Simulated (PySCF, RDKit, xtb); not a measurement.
# Solving B2SiH4, step by step

Task: start from the formula B2SiH4, draw up candidate structures, narrow them down in stages, and characterise the one that lies lowest at 298.15 K.

Plan: many cheap relaxations first (GFN2-xTB), then density-functional screening, relaxation at PBE0-D4/def2-SVP, vibrations (at GFN2-xTB) and a final energy. The numbers are computed, not measured.

1 further run of the same task is left out (set aside as unsound or not needed).

## (1) Possible bonding patterns

All bonding patterns within simple valence rules are listed by program: one Lewis structure each, at most two rings and one unusual centre or charged pair. O–O, O–halogen and N–halogen bonds and N–N–N chains are not drawn. That gives 15 candidates.

c077 B[Si]B; c090 BB=[SiH2]; c172 [B][SiH2]B (triplet); c181 B1[BH2-][SiH+]1; c244 B1B[SiH2]1; c249 B=[BH-][SiH2+]; c341 B=[Si+][BH3-]; c353 BB[SiH]; c380 [B+]=[BH-][SiH3]; c389 B=B[SiH3]; c447 B=[SiH]B; c562 [B][SiH2]B; c701 B[Si]B (triplet); c760 BB[SiH] (triplet); c947 [B+]1[BH2-][SiH2]1.

Candidates are built by distance geometry, with a force field where one applies, in up to four conformers (letters a to d). 16 starts with atoms placed at random are added, to find patterns that the rules miss.

## (2) Cheap relaxation of all starts

All 34 starts are relaxed the same way. One of them, c634 (atoms placed at random), in full:

start.xyz reads:

```xyz
7
c634
B      1.964500    -0.735620     0.044990
B     -1.384070    -0.481140     0.832190
Si     1.122090     0.485700     1.591390
H      0.097540    -0.247540     1.854810
H     -0.378170    -0.136440     0.292210
H      1.825790     1.333550     0.321150
H     -1.866290    -0.085880    -0.631550
```

Run with:

```console
$ xtb start.xyz --gfn 2 --opt
```

Standard output (excerpt; [...] marks lines left out):

```text
* xtb version 6.7.1
[...]
          :  # basis functions                  22          :
[...]
          :  # electrons                        14          :
[...]
          :  Hamiltonian                  GFN2-xTB          :
[...]
          :  net charge                          0          :
          :  unpaired electrons                  0          :
[...]
   *** convergence criteria satisfied after 27 iterations ***
[...]
   *** GEOMETRY OPTIMIZATION CONVERGED AFTER 60 ITERATIONS ***
[...]
   *** convergence criteria satisfied after 3 iterations ***
[...]
         ::                     SUMMARY                     ::
         :::::::::::::::::::::::::::::::::::::::::::::::::::::
         :: total energy              -6.132151751312 Eh    ::
         :: gradient norm              0.000547603065 Eh/a0 ::
         :: HOMO-LUMO gap              1.299727339274 eV    ::
         ::.................................................::
         :: SCC energy                -6.211281365691 Eh    ::
         :: -> isotropic ES            0.035497496447 Eh    ::
         :: -> anisotropic ES          0.002597301334 Eh    ::
         :: -> anisotropic XC         -0.007940672914 Eh    ::
         :: -> dispersion             -0.003365231557 Eh    ::
         :: repulsion energy           0.079129614379 Eh    ::
         :: add. restraining           0.000000000000 Eh    ::
         :: total charge               0.000000000000 e     ::
         :::::::::::::::::::::::::::::::::::::::::::::::::::::
[...]
         7        2.0000           -0.3038235              -8.2675 (HOMO)
         8                         -0.2560594              -6.9677 (LUMO)
[...]
          | TOTAL ENERGY               -6.132151751312 Eh   |
          | GRADIENT NORM               0.000547603065 Eh/α |
          | HOMO-LUMO GAP               1.299727339274 eV   |
           -------------------------------------------------
[...]
```

## (3) What the search left

34 of the 34 relaxations converged; the search merged 22 into others by its test of bonds and energy. 12 distinct structures remain:

```csv
label,start,SMILES after,spin,energy (kcal/mol),note
c077a,drawn and random,B[Si]B,singlet,0.0,
c244a,drawn and random,B1B[SiH2]1,singlet,14.7,
c947a,drawn and random,BB=[SiH2],singlet,17.5,bonds changed
c715,random and drawn,BB[SiH],singlet,17.8,
c701a,drawn,B[Si]B,triplet,18.7,
c341a,drawn,[BH][Si][BH3] ‡,singlet,30.5,
c447a,drawn and random,B=[SiH]B,singlet,33.9,
c172a,drawn,BB=[SiH2],triplet,37.1,bonds changed
c760b,drawn,BB[SiH],triplet,41.4,
c389a,drawn and random,B=B[SiH3],singlet,45.7,
c536,random,[B][BH2][SiH2] ‡,singlet,82.6,
c562a,drawn,[B][SiH2]B,singlet,89.8,
```

‡ marks the bonded skeleton alone, with all bonds drawn single: no Lewis structure was assigned that passes a check against the bond lengths.

GFN2-xTB has no spin polarisation, so it can't rank spin states and is rough for open shells.

## (4) Single points on the low minima

A choice of the minima (the low ones first, few conformers of a pattern, up to a cap) and the lowest that fell apart get a single point at r2SCAN-D4/def2-SVP on the tight-binding geometry, and one at HF/STO-3G for comparison. Some singlets are also tried as triplets at the same geometry (label ending in t). The first, c077a:

mol.xyz reads:

```xyz
7
B2H4Si
B     -0.926400    -0.546633     3.885122
B      0.410336     0.536312     0.573750
Si    -0.261979    -0.006897     2.227287
H     -1.996733    -0.216005     4.251699
H     -0.291636    -1.232561     4.603593
H     -0.220511     1.222219    -0.147922
H      1.483245     0.207098     0.213562
```

input.py reads:

```python
# B[Si]B
from pyscf import gto, dft

molecule = gto.M(
    atom='mol.xyz',
    spin=0,
    charge=0,
    verbose=3,
    basis='def2-svp',
    max_memory=3720,
)

ks = dft.RKS(molecule, xc='r2scan')
ks = ks.density_fit(auxbasis='def2-universal-jkfit')
ks.conv_tol = 1e-09
ks.max_cycle = 100
ks.disp = 'd4'
ks.grids.level = 3
ks.kernel()
if not ks.converged:
    ks = ks.newton().run(ks.mo_coeff, ks.mo_occ)

e_tot = ks.e_tot
print('Final energy', e_tot)
```

Run with:

```console
$ OMP_NUM_THREADS=2 python input.py
```

Standard output:

```text
converged SCF energy = -341.275446414203
Final energy -341.2754464142033
```

Run time: 4.5 s. Hardware: 2 threads of Arm Neoverse V1, shared host; peak memory 0.34 GiB.

Relative energies in kcal/mol, each column from its lowest structure that stays in one piece:

```csv
label,SMILES,spin,GFN2-xTB,HF/STO-3G,r2SCAN-D4/def2-SVP
c244a,B1B[SiH2]1,singlet,14.7,15.6,0.0
c077a,B[Si]B,singlet,0.0,0.3,9.4
c947a,BB=[SiH2],singlet,17.5,16.4,14.5
c701a,B[Si]B,triplet,18.7,0.0,16.8
c447a,B=[SiH]B,singlet,33.9,21.9,21.0
c172a,BB=[SiH2],triplet,37.1,10.2,23.3
c760b,BB[SiH],triplet,41.4,2.6,27.0
c715,BB[SiH],singlet,17.8,33.4,30.6
c341a,[BH][Si][BH3] ‡,singlet,30.5,59.1,54.3
c244at,B1B[SiH2]1,triplet,–,–,64.4
```

‡ marks the bonded skeleton alone, with all bonds drawn single: no Lewis structure was assigned that passes a check against the bond lengths.

## (5) Refinement at PBE0-D4/def2-SVP

4 candidates are relaxed at PBE0-D4/def2-SVP (chosen among the lowest in one piece, with other spins of them). The first, c244a:

input.py reads:

```python
# B1B[SiH2]1
from pyscf import gto, dft
from pyscf.geomopt.geometric_solver import kernel as optimise

mol = gto.Mole()
mol.atom = [
    ('B', (-0.703302, 0.753229, 3.143819)),
    ('B', (-0.624843, -0.724837, 3.206913)),
    ('Si', (0.037249, -0.021999, 1.470067)),
    ('H', (-0.807617, 1.912278, 3.198891)),
    ('H', (-0.606833, -1.879383, 3.361846)),
    ('H', (0.348427, 1.072808, 0.522608)),
    ('H', (0.466214, -1.154030, 0.617050)),
]
mol.max_memory = 3720
mol.verbose = 3
mol.basis = 'def2-svp'
mol.build()

calc0 = dft.RKS(mol)
calc0.xc = 'pbe0'
calc0 = calc0.density_fit(auxbasis='def2-universal-jkfit')
calc0.conv_tol = 1e-09
calc0.disp = 'd4'
calc0.grids.level = 3
calc0.max_cycle = 100
converged, mol_eq = optimise(calc0, maxsteps=120, convergence_set='GAU')
print('converged:', converged)
print(mol_eq.tostring())

calc0.reset(mol_eq)
mol = mol_eq
calc0.kernel()
if not calc0.converged:
    calc0 = calc0.newton().run(calc0.mo_coeff, calc0.mo_occ)
e_final = calc0.e_tot
print('E(%s) = %.9f' % ('PBE0', e_final))
```

Run with:

```console
$ OMP_NUM_THREADS=2 python input.py
```

Standard output:

```text
#|     Arguments passed to driver run_optimizer():      |#
convergence_set           GAU
maxiter                   120
----------------------------------------------------------
Custom engine selected.
Bonds will be generated from interatomic distances less than 1.20 times sum of covalent radii
21 internal coordinates being used (instead of 21 Cartesians)
Internal coordinate system (atoms numbered from 1):
Distance 1-2
Distance 1-3
Distance 1-4
Distance 2-3
Distance 2-5
Distance 3-6
Distance 3-7
Angle 3-1-4
Angle 3-2-5
Angle 1-3-7
Angle 2-3-6
Angle 6-3-7
LinearAngleX 2-1-4
LinearAngleY 2-1-4
LinearAngleX 1-2-5
LinearAngleY 1-2-5
Out-of-Plane 1-2-3-4
Out-of-Plane 2-1-3-5
Out-of-Plane 3-1-2-6
Out-of-Plane 3-1-2-7
Out-of-Plane 3-1-6-7
Out-of-Plane 3-2-7-6
Dihedral 2-1-3-6
Dihedral 2-1-3-7
Dihedral 4-1-3-2
Dihedral 4-1-3-6
Dihedral 4-1-3-7
Dihedral 1-2-3-6
Dihedral 1-2-3-7
Dihedral 5-2-3-1
Dihedral 5-2-3-6
Dihedral 5-2-3-7
Translation-X 1-7
Translation-Y 1-7
Translation-Z 1-7
Rotation-A 1-7
Rotation-B 1-7
Rotation-C 1-7
> ===== Optimization Info: ====
> Job type: Energy minimization
> Maximum number of optimization cycles: 120
> Initial / maximum trust radius (Angstrom): 0.100 / 0.300
> Convergence Criteria:
> Will converge when all 5 criteria are reached:
>  |Delta-E| < 1.00e-06
>  RMS-Grad  < 3.00e-04
>  Max-Grad  < 4.50e-04
>  RMS-Disp  < 1.20e-03
>  Max-Disp  < 1.80e-03
> === End Optimization Info ===

Geometry optimization cycle 1
Cartesian coordinates (Angstrom)
 Atom        New coordinates             dX        dY        dZ
   B  -0.703302   0.753229   3.143819    0.000000  0.000000  0.000000
   B  -0.624843  -0.724837   3.206913    0.000000  0.000000  0.000000
  Si   0.037249  -0.021999   1.470067    0.000000  0.000000  0.000000
   H  -0.807617   1.912278   3.198891    0.000000 -0.000000  0.000000
   H  -0.606833  -1.879383   3.361846    0.000000  0.000000  0.000000
   H   0.348427   1.072808   0.522608    0.000000  0.000000  0.000000
   H   0.466214  -1.154030   0.617050    0.000000  0.000000  0.000000

WARN: Mole.unit (angstrom) is changed to Bohr

converged SCF energy = -341.158224817328
--------------- DFRKS_Scanner gradients ---------------
         x                y                z
0 B     0.0049916817     0.0052433590    -0.0130683585
1 B     0.0055637028    -0.0057939268    -0.0125928886
2 Si    -0.0085275720     0.0004453927     0.0207490559
3 H    -0.0013577671    -0.0155025663     0.0059741474
4 H    -0.0030023268     0.0157312705     0.0046303958
5 H     0.0017047119    -0.0101418644    -0.0024187702
6 H     0.0006315282     0.0100203021    -0.0032698697
----------------------------------------------
cycle 1: E = -341.158224817  dE = -341.158  norm(grad) = 0.0415769
Step    0 : Gradient = 1.571e-02/2.244e-02 (rms/max) Energy = -341.1582248173
Hessian Eigenvalues: 2.37035e-02 2.51132e-02 4.84701e-02 ... 2.74041e-01 2.74043e-01 3.35670e-01

Geometry optimization cycle 2
Cartesian coordinates (Angstrom)
 Atom        New coordinates             dX        dY        dZ
   B  -0.708216   0.762290   3.154091   -0.004914  0.009061  0.010272
   B  -0.628807  -0.733481   3.217949   -0.003964 -0.008644  0.011036
  Si   0.041252  -0.022240   1.460195    0.004003 -0.000241 -0.009872
   H  -0.792788   1.953329   3.155527    0.014829  0.041051 -0.043364
   H  -0.587636  -1.922257   3.322072    0.019197 -0.042874 -0.039774
   H   0.330359   1.135853   0.555729   -0.018068  0.063045  0.033121
   H   0.454838  -1.215574   0.655356   -0.011376 -0.061544  0.038306
converged SCF energy = -341.162963171124
--------------- DFRKS_Scanner gradients ---------------
         x                y                z
0 B     0.0033517238     0.0036506025    -0.0087959300
1 B     0.0037513152    -0.0040247683    -0.0084670717
2 Si    -0.0062256156     0.0003228290     0.0151504470
3 H    -0.0019146295     0.0003197732     0.0046109321
4 H    -0.0018869119    -0.0001190279     0.0046330811
5 H     0.0015268731    -0.0012384045    -0.0035146366
6 H     0.0014009141     0.0010913989    -0.0036135489
----------------------------------------------
cycle 2: E = -341.162963171  dE = -0.00473835  norm(grad) = 0.0235539
Step    1 : Displace = 5.195e-02/7.348e-02 (rms/max) Trust = 1.000e-01 (=) Grad = 8.903e-03/1.638e-02 (rms/max) E (change) = -341.1629631711 (-4.738e-03) Quality = 1.311
Hessian Eigenvalues: 2.37035e-02 2.51132e-02 4.84701e-02 ... 2.74042e-01 2.98063e-01 3.80117e-01

Geometry optimization cycle 3
Cartesian coordinates (Angstrom)
 Atom        New coordinates             dX        dY        dZ
   B  -0.714561   0.761168   3.169492   -0.006345 -0.001123  0.015401
   B  -0.635282  -0.731730   3.233214   -0.006475  0.001751  0.015265
  Si   0.044700  -0.022478   1.451592    0.003448 -0.000238 -0.008603
   H  -0.772126   1.957219   3.104274    0.020662  0.003889 -0.051254
   H  -0.566546  -1.928373   3.271172    0.021090 -0.006115 -0.050900
   H   0.312003   1.172495   0.594043   -0.018356  0.036642  0.038314
   H   0.440348  -1.250675   0.696714   -0.014490 -0.035101  0.041358
converged SCF energy = -341.164623185023
--------------- DFRKS_Scanner gradients ---------------
         x                y                z
0 B     0.0008751877    -0.0011256587    -0.0019361421
1 B     0.0007612028     0.0010417897    -0.0020317572
2 Si    -0.0005717117     0.0000275988     0.0014005242
3 H    -0.0010291544     0.0031382104     0.0019685219
4 H    -0.0007022069    -0.0030490565     0.0022384780
5 H     0.0002800915     0.0010109422    -0.0008599921
6 H     0.0003900906    -0.0010429765    -0.0007772121
----------------------------------------------
cycle 3: E = -341.164623185  dE = -0.00166001  norm(grad) = 0.00686519
Step    2 : Displace = 4.323e-02/5.616e-02 (rms/max) Trust = 1.414e-01 (+) Grad = 2.595e-03/3.847e-03 (rms/max) E (change) = -341.1646231850 (-1.660e-03) Quality = 1.228
Hessian Eigenvalues: 2.37035e-02 2.51132e-02 4.84701e-02 ... 2.74042e-01 3.04742e-01 3.74951e-01

Geometry optimization cycle 4
Cartesian coordinates (Angstrom)
 Atom        New coordinates             dX        dY        dZ
   B  -0.717696   0.760910   3.176928   -0.003136 -0.000257  0.007436
   B  -0.638454  -0.731157   3.240603   -0.003172  0.000573  0.007388
  Si   0.042799  -0.022393   1.456031   -0.001901  0.000085  0.004439
   H  -0.760484   1.950944   3.076785    0.011643 -0.006274 -0.027489
   H  -0.555541  -1.923286   3.243115    0.011004  0.005087 -0.028057
   H   0.304287   1.178587   0.611737   -0.007716  0.006092  0.017694
   H   0.433216  -1.256104   0.715002   -0.007132 -0.005430  0.018288
converged SCF energy = -341.164878939769
--------------- DFRKS_Scanner gradients ---------------
         x                y                z
0 B     0.0000326749     0.0001803802    -0.0001084944
1 B     0.0000581287    -0.0001805267    -0.0001023610
2 Si     0.0009656629    -0.0000551147    -0.0023402638
3 H    -0.0003857023     0.0010856311     0.0007544796
4 H    -0.0002745009    -0.0010521493     0.0008490394
5 H    -0.0002299335     0.0006286023     0.0004504528
6 H    -0.0001629902    -0.0006060373     0.0004994382
----------------------------------------------
cycle 4: E = -341.16487894  dE = -0.000255755  norm(grad) = 0.00340562
Step    3 : Displace = 2.015e-02/3.056e-02 (rms/max) Trust = 2.000e-01 (+) Grad = 1.287e-03/2.532e-03 (rms/max) E (change) = -341.1648789398 (-2.558e-04) Quality = 1.245
Hessian Eigenvalues: 2.37035e-02 2.51132e-02 4.84698e-02 ... 2.74042e-01 2.94444e-01 3.61898e-01

Geometry optimization cycle 5
Cartesian coordinates (Angstrom)
 Atom        New coordinates             dX        dY        dZ
   B  -0.719566   0.760291   3.181333   -0.001870 -0.000619  0.004405
   B  -0.640408  -0.730359   3.244962   -0.001954  0.000798  0.004359
  Si   0.039996  -0.022251   1.462685   -0.002803  0.000143  0.006654
   H  -0.755465   1.946706   3.065073    0.005019 -0.004238 -0.011712
   H  -0.550959  -1.919560   3.231042    0.004583  0.003726 -0.012073
   H   0.302792   1.175533   0.615854   -0.001495 -0.003055  0.004118
   H   0.431341  -1.252959   0.718976   -0.001875  0.003145  0.003974
converged SCF energy = -341.164940903063
--------------- DFRKS_Scanner gradients ---------------
         x                y                z
0 B    -0.0000851123     0.0001979149     0.0001743182
1 B    -0.0000560485    -0.0001847814     0.0001766296
2 Si     0.0007828697    -0.0000468537    -0.0018980986
3 H    -0.0001019653    -0.0001235550     0.0002720222
4 H    -0.0001178073     0.0001347470     0.0002632864
5 H    -0.0002204368     0.0002078591     0.0005001894
6 H    -0.0001982901    -0.0001841900     0.0005141508
----------------------------------------------
cycle 5: E = -341.164940903  dE = -6.19633e-05  norm(grad) = 0.00228992
Step    4 : Displace = 8.598e-03/1.345e-02 (rms/max) Trust = 2.828e-01 (+) Grad = 8.655e-04/2.054e-03 (rms/max) E (change) = -341.1649409031 (-6.196e-05) Quality = 1.323
Hessian Eigenvalues: 2.37035e-02 2.51131e-02 4.84659e-02 ... 2.74042e-01 3.07161e-01 3.79582e-01

Geometry optimization cycle 6
Cartesian coordinates (Angstrom)
 Atom        New coordinates             dX        dY        dZ
   B  -0.720701   0.760224   3.183821   -0.001136 -0.000067  0.002488
   B  -0.641579  -0.730209   3.247483   -0.001171  0.000150  0.002522
  Si   0.037729  -0.022139   1.468030   -0.002267  0.000111  0.005345
   H  -0.753456   1.945640   3.060106    0.002009 -0.001066 -0.004967
   H  -0.549067  -1.918728   3.226025    0.001892  0.000832 -0.005017
   H   0.303156   1.171438   0.615615    0.000364 -0.004094 -0.000240
   H   0.431216  -1.248970   0.718515   -0.000125  0.003989 -0.000461
converged SCF energy = -341.164958254322
--------------- DFRKS_Scanner gradients ---------------
         x                y                z
0 B    -0.0000227504     0.0001413607     0.0000312040
1 B     0.0000011356    -0.0001342107     0.0000270298
2 Si     0.0002079197    -0.0000170155    -0.0005022755
3 H     0.0000066915    -0.0003160332     0.0000411942
4 H    -0.0000289244     0.0003169985     0.0000166339
5 H    -0.0000795026    -0.0000237226     0.0001968781
6 H    -0.0000814238     0.0000340825     0.0001920256
----------------------------------------------
cycle 6: E = -341.164958254  dE = -1.73513e-05  norm(grad) = 0.000793441
Step    5 : Displace = 4.492e-03/5.827e-03 (rms/max) Trust = 3.000e-01 (+) Grad = 2.999e-04/5.439e-04 (rms/max) E (change) = -341.1649582543 (-1.735e-05) Quality = 1.163
Hessian Eigenvalues: 2.37035e-02 2.51131e-02 4.84606e-02 ... 2.74042e-01 3.05408e-01 3.78610e-01

Geometry optimization cycle 7
Cartesian coordinates (Angstrom)
 Atom        New coordinates             dX        dY        dZ
   B  -0.720977   0.760294   3.184274   -0.000276  0.000070  0.000453
   B  -0.641869  -0.730285   3.247983   -0.000291 -0.000076  0.000500
  Si   0.037252  -0.022125   1.469080   -0.000477  0.000014  0.001051
   H  -0.753489   1.946124   3.059910   -0.000033  0.000484 -0.000196
   H  -0.549062  -1.919243   3.225913    0.000004 -0.000515 -0.000113
   H   0.303616   1.170294   0.614644    0.000460 -0.001145 -0.000970
   H   0.431522  -1.247941   0.717531    0.000306  0.001029 -0.000984
converged SCF energy = -341.164959609086
--------------- DFRKS_Scanner gradients ---------------
         x                y                z
0 B     0.0000034675     0.0000011331    -0.0000085880
1 B     0.0000119887     0.0000039463    -0.0000241703
2 Si     0.0000124530    -0.0000061659    -0.0000278126
3 H     0.0000064484    -0.0000850947     0.0000023208
4 H    -0.0000045194     0.0000843267    -0.0000020126
5 H    -0.0000129176    -0.0000160686     0.0000335078
6 H    -0.0000137618     0.0000194497     0.0000294674
----------------------------------------------
cycle 7: E = -341.164959609  dE = -1.35476e-06  norm(grad) = 0.000138581
Step    6 : Displace = 1.004e-03/1.516e-03 (rms/max) Trust = 3.000e-01 (=) Grad = 5.238e-05/8.537e-05 (rms/max) E (change) = -341.1649596091 (-1.355e-06) Quality = 1.120
Hessian Eigenvalues: 2.37035e-02 2.51130e-02 4.84479e-02 ... 2.74042e-01 2.85930e-01 3.58006e-01

Geometry optimization cycle 8
Cartesian coordinates (Angstrom)
 Atom        New coordinates             dX        dY        dZ
   B  -0.721054   0.760335   3.184274   -0.000078  0.000040  0.000000
   B  -0.641961  -0.730347   3.248023   -0.000092 -0.000062  0.000040
  Si   0.037216  -0.022136   1.469072   -0.000036 -0.000011 -0.000009
   H  -0.753622   1.946335   3.060021   -0.000133  0.000211  0.000111
   H  -0.549187  -1.919469   3.226077   -0.000125 -0.000226  0.000165
   H   0.303731   1.170163   0.614340    0.000115 -0.000131 -0.000304
   H   0.431595  -1.247896   0.717291    0.000073  0.000044 -0.000240
converged SCF energy = -341.164959667342
--------------- DFRKS_Scanner gradients ---------------
         x                y                z
0 B     0.0000004843    -0.0000025922    -0.0000004900
1 B     0.0000081502     0.0000079995    -0.0000160405
2 Si    -0.0000047807    -0.0000046621     0.0000137377
3 H     0.0000020900    -0.0000061732    -0.0000006155
4 H    -0.0000003828     0.0000049527     0.0000019855
5 H    -0.0000015599    -0.0000012652     0.0000034618
6 H    -0.0000008346     0.0000032695     0.0000006637
----------------------------------------------
cycle 8: E = -341.164959667  dE = -5.82563e-08  norm(grad) = 2.6973e-05
Step    7 : Displace = 2.237e-04/3.067e-04 (rms/max) Trust = 3.000e-01 (=) Grad = 1.019e-05/1.969e-05 (rms/max) E (change) = -341.1649596673 (-5.826e-08) Quality = 1.085
Hessian Eigenvalues: 2.37035e-02 2.51130e-02 4.84479e-02 ... 2.74042e-01 2.85930e-01 3.58006e-01
Converged! =D

converged: True
B          -0.72105440        0.76033456        3.18427408
B          -0.64196150       -0.73034655        3.24802336
Si          0.03721633       -0.02213648        1.46907182
H          -0.75362228        1.94633544        3.06002097
H          -0.54918735       -1.91946904        3.22607741
H           0.30373079        1.17016292        0.61433990
H           0.43159510       -1.24789635        0.71729098
converged SCF energy = -341.164959667409
E(PBE0) = -341.164959667
```

It took 20 s on 2 threads of Arm Neoverse V1, shared host; peak memory 0.68 GiB.

Energy change by step (eV): 0.0000, -0.1289, -0.1741, -0.1811, -0.1828, -0.1832, -0.1833, -0.1833.

After the run. Bond lengths: B1–B2 1.494 Å, B1–Si3 2.032 Å, B2–Si3 2.032 Å, B1–H4 1.193 Å, B2–H5 1.193 Å, Si3–H6 1.491 Å, Si3–H7 1.491 Å. Some angles: B1–B2–Si3 68.4°, B2–B1–Si3 68.4°, B1–Si3–B2 43.1°, B1–B2–H5 176.2°, Si3–B2–H5 107.8°, B2–B1–H4 176.2°, Si3–B1–H4 107.8°, B1–Si3–H6 104.0°, B1–Si3–H7 147.2°, B2–Si3–H6 147.2°.

(Continued in part 2 of 3.)
